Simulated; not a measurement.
Input (B3LYP-D3(BJ)/def2-TZVP):

Input:
```yaml
crystal:
  periodic: [false, false, false]
  atoms:
    - {symbol: C, position_ang: [0.02994619, 0.19115866, -0.77991610]}
    - {symbol: Si, position_ang: [0.01071617, 0.17784713, 1.05817619]}
    - {symbol: H, position_ang: [-0.02355148, -0.85425117, -1.19557061]}
    - {symbol: H, position_ang: [-0.90045508, 0.70651757, -1.16105260]}
    - {symbol: H, position_ang: [0.86685625, 0.73922292, -1.18358087]}
    - {symbol: H, position_ang: [-1.16786127, -0.47341857, 1.62070509]}
    - {symbol: H, position_ang: [1.22831919, -0.49794094, 1.61455895]}
basis:
  gaussian:
    orbitals: def2-TZVP
hamiltonian:
  xc: b3lyp
  dispersion: d3bj
total_charge: -1
relax: {f_tol: 0.002, max_steps: 150}
```

End of the output:

```
mean field: 0.24 GiB planned
mean field -8997.19551780 eV, -330.6408367609 hartree, gradient 9.0e-6 eV, S^2 0.000000; 0 other end points of the search recorded, 0 dependent functions left out
the calculation of the forces begins
reference -8997.19576377 eV, -330.6408458001 hartree; 13, 13 occupied and 85, 85 virtual orbitals, 661 factors
relax step   5: F+E_penalty+E_count = -8997.38281265 eV  Δ(F+E_penalty+E_count) = -2.295e-3 eV  max|allowed force component| = 3.746e-2 eV/Å  Δτ_max = 0.0175 Å  (29 SCF iters, accepted)
these checks for a lower state are left out or cut short: starts, cluster_reference, orbital_swaps, neighbouring_geometries, increment
integrals: 0.02 GiB planned
661 factors; their error is unknown
mean field: 0.24 GiB planned
mean field -8997.19560772 eV, -330.6408400654 hartree, gradient 8.7e-6 eV, S^2 0.000000; 0 other end points of the search recorded, 0 dependent functions left out
the calculation of the forces begins
reference -8997.19585345 eV, -330.6408490960 hartree; 13, 13 occupied and 85, 85 virtual orbitals, 661 factors
relax step   6: F+E_penalty+E_count = -8997.38302613 eV  Δ(F+E_penalty+E_count) = -2.135e-4 eV  max|allowed force component| = 6.587e-3 eV/Å  Δτ_max = 0.0099 Å  (29 SCF iters, accepted)
these checks for a lower state are left out or cut short: starts, cluster_reference, orbital_swaps, neighbouring_geometries, increment
integrals: 0.02 GiB planned
661 factors; their error is unknown
mean field: 0.24 GiB planned
mean field -8997.19560348 eV, -330.6408399098 hartree, gradient 1.3e-5 eV, S^2 0.000000; 0 other end points of the search recorded, 0 dependent functions left out
the calculation of the forces begins
reference -8997.19584920 eV, -330.6408489398 hartree; 13, 13 occupied and 85, 85 virtual orbitals, 661 factors
relax step   7: F+E_penalty+E_count = -8997.38303172 eV  Δ(F+E_penalty+E_count) = -5.596e-6 eV  max|allowed force component| = 2.448e-3 eV/Å  Δτ_max = 0.0012 Å  (21 SCF iters, accepted)
these checks for a lower state are left out or cut short: starts, cluster_reference, orbital_swaps, neighbouring_geometries, increment
integrals: 0.02 GiB planned
661 factors; their error is unknown
mean field: 0.24 GiB planned
mean field -8997.19560579 eV, -330.6408399947 hartree, gradient 1.7e-5 eV, S^2 0.000000; 0 other end points of the search recorded, 0 dependent functions left out
the calculation of the forces begins
reference -8997.19585151 eV, -330.6408490248 hartree; 13, 13 occupied and 85, 85 virtual orbitals, 661 factors
relax step   8: F+E_penalty+E_count = -8997.38303223 eV  Δ(F+E_penalty+E_count) = -5.062e-7 eV  max|allowed force component| = 3.777e-4 eV/Å  Δτ_max = 0.0002 Å  (17 SCF iters, accepted)
integrals: 0.02 GiB planned
661 factors; their error is unknown
mean field: 0.24 GiB planned
mean field evaluation 64: about -8997.1956 eV, gradient 4.9e-5 eV
mean field -8997.19560579 eV, -330.6408399946 hartree, gradient 4.9e-5 eV, S^2 0.000000; 1 other end points of the search recorded, 0 dependent functions left out
the calculation of the forces begins
reference -8997.19585151 eV, -330.6408490248 hartree; 13, 13 occupied and 85, 85 virtual orbitals, 661 factors
Total energy: -8997.38327795 eV, -330.6477368193 hartree
Atom 0 at    -0.002581     0.195174    -0.760395 Å, force     0.000378     0.000079     0.000120 eV/Å
Atom 1 at     0.020081     0.434799     1.205666 Å, force    -0.000202    -0.000023    -0.000060 eV/Å
Atom 2 at    -0.005250    -0.848177    -1.094799 Å, force    -0.000223    -0.000023    -0.000081 eV/Å
Atom 3 at    -0.887486     0.683825    -1.185913 Å, force    -0.000100     0.000039    -0.000089 eV/Å
Atom 4 at     0.871037     0.685853    -1.206432 Å, force    -0.000094    -0.000071     0.000027 eV/Å
Atom 5 at    -1.102768    -0.581741     1.520664 Å, force     0.000172    -0.000000    -0.000049 eV/Å
Atom 6 at     1.150938    -0.580597     1.494529 Å, force     0.000069    -0.000001     0.000132 eV/Å
Dipole moment:    -0.007429    -0.103089    -0.647032 e Å
```

It need not be the lowest isomer of its formula. Whether it binds its extra electron was not tested at this geometry.
